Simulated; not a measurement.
# NH₃+ (doublet): the correlation ladder at scale of all distances = 1.981, 6-31G

How much of the correlation energy of NH₃+ (doublet) does each wave-function method recover here?

Program: an electronic-structure code, Gaussian basis. Level of theory: 6-31G, core rule «outside noble gas», up to 1 orbitals frozen. These are calculated values, not measurements.

The runs, in order: UHF; CCSD(T) on ROHF; CCSD(T) on UHF; BCCD(T) on ROHF; CISD; CCSDT(Q) on ROHF; CCSDT(Q) on UHF; CISDTQ; CCSDTQ on ROHF; CCSDTQ on UHF; CASSCF and MRCISD+Q, 3 electrons in 3 orbitals; CASSCF and NEVPT2, 3 electrons in 3 orbitals; CASSCF and MRCISD+Q, 7 electrons in 7 orbitals; CASSCF and NEVPT2, 7 electrons in 7 orbitals; Full CI.

12 further runs of the same task are left out: 8 that didn't finish, 4 set aside as unsound or not needed.

### 1 The geometry

The geometry derives from a PBE0/def2-TZVP stationary point (not a proven minimum). All distances are scaled together.

4 atoms, charge 1, spin multiplicity 2.

Atoms are counted from 1 here; the program's logs count them from 0.

No contacts short enough for the rule that draws bonds.

### 2 UHF

in.yaml reads:

```yaml
crystal:
  periodic: [false, false, false]
  atoms:
    - {symbol: N, position_ang: [0.000000, 0.000000, 0.000000]}
    - {symbol: H, position_ang: [2.028585, 0.027249, -0.000139]}
    - {symbol: H, position_ang: [-1.037891, 1.743173, -0.005472]}
    - {symbol: H, position_ang: [-0.990694, -1.770422, 0.005610]}
basis:
  gaussian: {orbitals: 6-31G}
total_charge: 1
magnetization: {spin_polarized: true, initial_magnetization: 1}
hamiltonian: {xc: hf}
output: {orbitals: {seedname: orbitals}}
```

Command:

```
$ dft run in.yaml --threads 1 --pin off --events-out ev --progress --plain --max-ram 2393MiB
```

After this run come: CCSD(T) on ROHF; CCSD(T) on UHF; BCCD(T) on ROHF; CISD; CCSDT(Q) on ROHF; CCSDT(Q) on UHF; CISDTQ; CCSDTQ on ROHF; CCSDTQ on UHF; CASSCF and MRCISD+Q, 3 electrons in 3 orbitals; CASSCF and NEVPT2, 3 electrons in 3 orbitals; CASSCF and MRCISD+Q, 7 electrons in 7 orbitals; CASSCF and NEVPT2, 7 electrons in 7 orbitals; Full CI.

Q: Predict the results of all the runs planned. Wanted: FCI below the RHF energy; RMP2 from FCI; UMP2 from FCI; RCCSD from FCI; RCCSD(T) from FCI; UCCSD(T) from FCI; RCCSDT(Q) from FCI; UCCSDT(Q) from FCI; NEVPT2 pair from FCI.

As calculated:

| quantity | value |
| --- | --- |
| FCI below the RHF energy | -6.2179 eV |
| RMP2 from FCI | +147.4 kJ/mol |
| UMP2 from FCI | +174.8 kJ/mol |
| RCCSD from FCI | +35.8 kJ/mol |
| RCCSD(T) from FCI | +1.3 kJ/mol |
| UCCSD(T) from FCI | +18.5 kJ/mol |
| RCCSDT(Q) from FCI | -2.0 kJ/mol |
| UCCSDT(Q) from FCI | 0.0 kJ/mol |
| NEVPT2 pair from FCI | +124.9 kJ/mol |
| MRCISD+Q pair from FCI | -11.5 kJ/mol |
| NEVPT2 valence from FCI | +21.5 kJ/mol |
| levels within 1 kcal/mol (43 meV) | RCCSD(T), RCCSDT, RCCSDT(Q), UCCSDT(Q), RCCSDTQ, UCCSDTQ, MRCISD valence, MRCISD+Q valence |
| T1 diagnostic | 0.078 |
| effectively unpaired electrons | 1.93 |

**Reading.** RCCSD(T) lands +1.3 kJ/mol from the yardstick (0.2 % of the correlation energy). CCSD(T) misses by +1.3 kJ/mol on the restricted determinant and by +18.5 kJ/mol on the unrestricted one; the two need not hold the same state or core. RCCSDT(Q), MRCISD+Q pair fall below full CI, which methods that aren't variational can do. With 1.9 effectively unpaired electrons against 1 the state is strongly multireference. Coupled cluster on one determinant still stays close here. Of the multireference levels listed MRCISD+Q valence comes nearest in total energy (+1.4 kJ/mol), which doesn't show that its space is the better one. Coupled cluster took another determinant than the lowest Hartree-Fock one. These misses are within one basis, not against nature; the frozen cores of restricted and unrestricted runs differ, which can shift their rows.

Run times: 15 timed runs behind this (inputs of 4 atoms) took 0.21 to 32 s of wall time each (median 1.2 s), on one thread of Intel Xeon Platinum 8488C. Of these: BCCD(T)/6-31G, 1.1 s; CCSD(T)/6-31G (2 runs), 0.88 to 1.4 s each; CCSDT(Q)/6-31G (2 runs), 3.1 to 4.4 s each; CCSDTQ/6-31G (2 runs), 15 to 32 s each. Each time covers all that its run computed. The hosts were shared, and the program was a development build.
